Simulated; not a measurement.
Program: an electronic-structure code.

Input:

```yaml
crystal:
  periodic: [false, false, false]
  atoms:
    - { symbol: H, position_ang: [0.1292, -0.0701, 0.2107] }
    - { symbol: Si, position_ang: [0.127, -1.7104, -0.693] }
    - { symbol: F, position_ang: [-0.9395, -1.2718, -1.8219] }
    - { symbol: Si, position_ang: [-0.0286, 1.6918, 0.83] }
    - { symbol: H, position_ang: [-0.4796, -2.8273, -0.0011] }
    - { symbol: H, position_ang: [1.3638, -1.9748, -1.3968] }
    - { symbol: H, position_ang: [-1.3902, 2.0876, 0.5188] }
    - { symbol: H, position_ang: [0.2392, 1.6332, 2.2579] }
    - { symbol: H, position_ang: [0.9784, 2.4419, 0.0955] }
magnetization:
  spin_polarized: true
  initial_magnetization: 1
basis:
  gaussian: { orbitals: def2-SVP }
hamiltonian:
  xc: pbe
neb:
  order_check: false
  images: 5
  f_tol: 0.05
  max_iterations: 60
  final_atoms:
    - { symbol: H, position_ang: [0.1292, -0.0701, 0.2107] }
    - { symbol: Si, position_ang: [0.127, -1.7104, -0.693] }
    - { symbol: F, position_ang: [-0.9395, -1.2718, -1.8219] }
    - { symbol: Si, position_ang: [-0.0286, 1.6918, 0.83] }
    - { symbol: H, position_ang: [-0.4796, -2.8273, -0.0011] }
    - { symbol: H, position_ang: [1.3638, -1.9748, -1.3968] }
    - { symbol: H, position_ang: [-1.3902, 2.0876, 0.5188] }
    - { symbol: H, position_ang: [0.2392, 1.6332, 2.2579] }
    - { symbol: H, position_ang: [0.9784, 2.4419, 0.0955] }
  initial_path:
    images:
      - { positions_ang: [[0.1292, -0.0701, 0.2107], [0.127, -1.7104, -0.693], [-0.9395, -1.2718, -1.8219], [-0.0286, 1.6918, 0.83], [-0.4796, -2.8273, -0.0011], [1.3638, -1.9748, -1.3968], [-1.3902, 2.0876, 0.5188], [0.2392, 1.6332, 2.2579], [0.9784, 2.4419, 0.0955]] }
      - { positions_ang: [[0.1292, -0.0701, 0.2107], [0.127, -1.7104, -0.693], [-0.9395, -1.2718, -1.8219], [-0.0286, 1.6918, 0.83], [-0.4796, -2.8273, -0.0011], [1.3638, -1.9748, -1.3968], [-1.3902, 2.0876, 0.5188], [0.2392, 1.6332, 2.2579], [0.9784, 2.4419, 0.0955]] }
      - { positions_ang: [[0.1292, -0.0701, 0.2107], [0.127, -1.7104, -0.693], [-0.9395, -1.2718, -1.8219], [-0.0286, 1.6918, 0.83], [-0.4796, -2.8273, -0.0011], [1.3638, -1.9748, -1.3968], [-1.3902, 2.0876, 0.5188], [0.2392, 1.6332, 2.2579], [0.9784, 2.4419, 0.0955]] }
      - { positions_ang: [[0.1292, -0.0701, 0.2107], [0.127, -1.7104, -0.693], [-0.9395, -1.2718, -1.8219], [-0.0286, 1.6918, 0.83], [-0.4796, -2.8273, -0.0011], [1.3638, -1.9748, -1.3968], [-1.3902, 2.0876, 0.5188], [0.2392, 1.6332, 2.2579], [0.9784, 2.4419, 0.0955]] }
      - { positions_ang: [[0.1292, -0.0701, 0.2107], [0.127, -1.7104, -0.693], [-0.9395, -1.2718, -1.8219], [-0.0286, 1.6918, 0.83], [-0.4796, -2.8273, -0.0011], [1.3638, -1.9748, -1.3968], [-1.3902, 2.0876, 0.5188], [0.2392, 1.6332, 2.2579], [0.9784, 2.4419, 0.0955]] }
      - { positions_ang: [[0.1292, -0.0701, 0.2107], [0.127, -1.7104, -0.693], [-0.9395, -1.2718, -1.8219], [-0.0286, 1.6918, 0.83], [-0.4796, -2.8273, -0.0011], [1.3638, -1.9748, -1.3968], [-1.3902, 2.0876, 0.5188], [0.2392, 1.6332, 2.2579], [0.9784, 2.4419, 0.0955]] }
      - { positions_ang: [[0.1292, -0.0701, 0.2107], [0.127, -1.7104, -0.693], [-0.9395, -1.2718, -1.8219], [-0.0286, 1.6918, 0.83], [-0.4796, -2.8273, -0.0011], [1.3638, -1.9748, -1.3968], [-1.3902, 2.0876, 0.5188], [0.2392, 1.6332, 2.2579], [0.9784, 2.4419, 0.0955]] }
```

Command:

```bash
$ dft run input.yaml --threads 2 --pin off --max-ram 3072MiB --backend cpu --events-out ev --progress --plain --runs-dir out
```

**Question.** What happens?

**Answer.** The input was rejected before any iteration.

```
Error: invalid value for `neb.final_atoms`: is identical to crystal.atoms — the two endpoints must differ for a path to exist
```
